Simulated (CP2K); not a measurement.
# CH6FN3 (SMILES NC(N)(N)F): GFN2-xTB

Aim: the energy difference between two shapes of CH6FN3 at GFN2-xTB, from 2 runs. 

Program for the calculation: CP2K 2026.2.

4 further runs of the same task are left out: 4 set aside as unsound or not needed.

**1. The structure to begin with**

CH6FN3 has 11 atoms, charge 0, and is taken as a singlet. SMILES: `NC(N)(N)F`. The coordinates come from a GFN2-xTB relaxation. This is one conformer, not always the lowest.

Bond lengths: N1–C2 1.434 Å, C2–N3 1.412 Å, C2–N4 1.434 Å, C2–F5 1.415 Å, N1–H6 1.012 Å, N1–H7 1.010 Å, N3–H8 1.012 Å, N3–H9 1.012 Å, N4–H10 1.012 Å, N4–H11 1.010 Å. Some angles: N1–C2–N3 108.8°, N1–C2–N4 118.7°, N1–C2–F5 104.3°, N3–C2–N4 108.8°, N3–C2–F5 111.8°, N4–C2–F5 104.3°, C2–N1–H6 111.8°, C2–N1–H7 111.1°, C2–N3–H8 110.4°, C2–N3–H9 110.4°.

**2. A single-point energy at GFN2-xTB**

Contents of molecule.inp:

```
&GLOBAL
    PROJECT molecule
    RUN_TYPE ENERGY
    PRINT_LEVEL MEDIUM
&END GLOBAL
&FORCE_EVAL
    METHOD Quickstep
    &DFT
        CHARGE 0
        MULTIPLICITY 1
        &QS
            METHOD XTB
            EPS_DEFAULT 1.0E-10
            &XTB
                GFN_TYPE TBLITE
                &TBLITE
                    METHOD GFN2
                &END TBLITE
                CHECK_ATOMIC_CHARGES F
            &END XTB
        &END QS
        &POISSON
            PERIODIC NONE
            POISSON_SOLVER ANALYTIC
        &END POISSON
        &SCF
            SCF_GUESS ATOMIC
            EPS_SCF 1.0E-07
            MAX_SCF 150
            ADDED_MOS 4
            &DIAGONALIZATION
                ALGORITHM STANDARD
            &END DIAGONALIZATION
            &MIXING
                METHOD DIRECT_P_MIXING
                ALPHA 0.4
            &END MIXING
        &END SCF
        &PRINT
            &MOMENTS
                PERIODIC F
                REFERENCE COM
                MAX_MOMENT 1
            &END MOMENTS
            &MO ON
                ENERGIES T
                OCCUPATION_NUMBERS T
                NDIGITS 6
                &EACH
                    QS_SCF 0
                &END EACH
                ADD_LAST NUMERIC
            &END MO
            &HIRSHFELD OFF
            &END HIRSHFELD
        &END PRINT
    &END DFT
    &SUBSYS
        &CELL
            ABC [angstrom] 18.8 19.7 19.9
            PERIODIC NONE
        &END CELL
        &COORD
            N      8.926940    11.037405    10.338400
            C      9.467940     9.760835     9.971670
            N      9.388610     8.895195    11.084890
            N      8.930720     9.088645     8.824670
            F     10.809830    10.039205     9.618320
            H      8.946500    11.689365     9.565160
            H      7.990170    10.943385    10.704540
            H      9.833670     8.010635    10.876220
            H      9.822470     9.320675    11.893910
            H      8.925600     9.682845     8.006090
            H      8.006640     8.727855     9.013830
        &END COORD
    &END SUBSYS
&END FORCE_EVAL
```

Launch:

```console
OMP_NUM_THREADS=1 cp2k.psmp -i molecule.inp > molecule.out 2>&1
```

The program printed:

```text
CP2K| version string:                                       CP2K version 2026.2
[...]
 GLOBAL| Method name                                                        CP2K
[...]
 GLOBAL| Run type                                                         ENERGY
[...]
                             - Atoms:                                         11
[...]
                             - Spherical basis functions:                     26
[...]
 Number of electrons:                                                         32
[...]
  *** SCF run converged in    13 steps ***
[...]
  Fermi energy:                                                -0.02594894834920
[...]
 TB_DIPOLE| Moment [Debye]         -2.35720518      -0.29448960       0.36527831
 TB_DIPOLE| Derivative [a.u.]       0.00000000       0.00000000       0.00000000
[...]
 ENERGY| Total FORCE_EVAL ( QS ) energy [hartree]            -18.685853524906904
[...]
```

It took 0.26 s on 1 thread of Arm Neoverse V1, shared host.

**3. The distorted shape**

Contents of mol.inp:

```
&FORCE_EVAL
   METHOD QS
   &DFT
      &QS
         METHOD XTB
         EPS_DEFAULT 1.0E-10
         &XTB
            GFN_TYPE TBLITE
            &TBLITE
               METHOD GFN2
            &END TBLITE
            CHECK_ATOMIC_CHARGES F
         &END XTB
      &END QS
      &POISSON
         PERIODIC NONE
         POISSON_SOLVER ANALYTIC
      &END POISSON
      &SCF
         SCF_GUESS ATOMIC
         EPS_SCF 1.0E-07
         MAX_SCF 150
         ADDED_MOS 4
         &DIAGONALIZATION
            ALGORITHM STANDARD
         &END DIAGONALIZATION
         &MIXING
            METHOD DIRECT_P_MIXING
            ALPHA 0.4
         &END MIXING
      &END SCF
      &PRINT
         &MOMENTS
            PERIODIC F
            REFERENCE COM
            MAX_MOMENT 1
         &END MOMENTS
         &MO ON
            ENERGIES T
            OCCUPATION_NUMBERS T
            NDIGITS 6
            &EACH
               QS_SCF 0
            &END EACH
            ADD_LAST NUMERIC
         &END MO
         &HIRSHFELD OFF
         &END HIRSHFELD
      &END PRINT
   &END DFT
   &SUBSYS
      &CELL
         ABC 18.8 19.8 19.8
         PERIODIC NONE
      &END CELL
      &COORD
         N      8.904084    11.031966    10.185102
         C      9.324727     9.866626     9.899986
         N      9.380041     8.816300    10.915424
         N      8.915005     9.086782     8.689124
         F     10.791516    10.143110     9.577670
         H      8.941531    11.797930     9.380714
         H      8.008484    10.942020    10.467798
         H      9.845229     8.002070    10.797718
         H      9.866184     9.320269    11.802482
         H      8.936392     9.728106     7.997518
         H      8.045385     8.764738     8.962740
      &END COORD
   &END SUBSYS
&END FORCE_EVAL

&GLOBAL
   PROJECT mol
   RUN_TYPE ENERGY
   PRINT_LEVEL MEDIUM
&END GLOBAL
```

Launch:

```console
OMP_NUM_THREADS=1 cp2k.psmp -i mol.inp -o mol.out
```

The program printed:

```text
CP2K| version string:                                       CP2K version 2026.2
[...]
 GLOBAL| Method name                                                        CP2K
[...]
 GLOBAL| Run type                                                         ENERGY
[...]
                             - Atoms:                                         11
[...]
                             - Spherical basis functions:                     26
[...]
 Number of electrons:                                                         32
[...]
  *** SCF run converged in    13 steps ***
[...]
  Fermi energy:                                                -0.13070126445899
[...]
 TB_DIPOLE| Moment [Debye]         -3.18152037       0.58780857       0.76323670
 TB_DIPOLE| Derivative [a.u.]       0.00000000       0.00000000       0.00000000
[...]
 ENERGY| Total FORCE_EVAL ( QS ) energy [hartree]            -18.619032755215812
[...]
```

It took 0.26 s on 1 thread of Arm Neoverse V1, shared host.

**4. What came out**

Level: GFN2-xTB.

```
                                                  quantity         value
                                 first shape: total energy  -18.68585 Eh
    first shape: dipole moment (from atomic charges alone)        2.40 D
                                  first shape: HOMO energy     -10.50 eV
                                  first shape: LUMO energy       0.17 eV
                                first shape: HOMO–LUMO gap      10.68 eV
                             distorted shape: total energy  -18.61903 Eh
distorted shape: dipole moment (from atomic charges alone)        3.32 D
                              distorted shape: HOMO energy     -10.66 eV
                              distorted shape: LUMO energy      -2.68 eV
                            distorted shape: HOMO–LUMO gap       7.98 eV
                    energy change with the atoms displaced      1.818 eV
```

What this shows: With the atoms displaced the energy rises by 1.82 eV (175 kJ/mol). The dipole (first shape) comes from point charges on the atoms alone, without atomic dipoles, so it is partial. The dipole (distorted shape) comes from point charges on the atoms alone, without atomic dipoles, so it is partial.
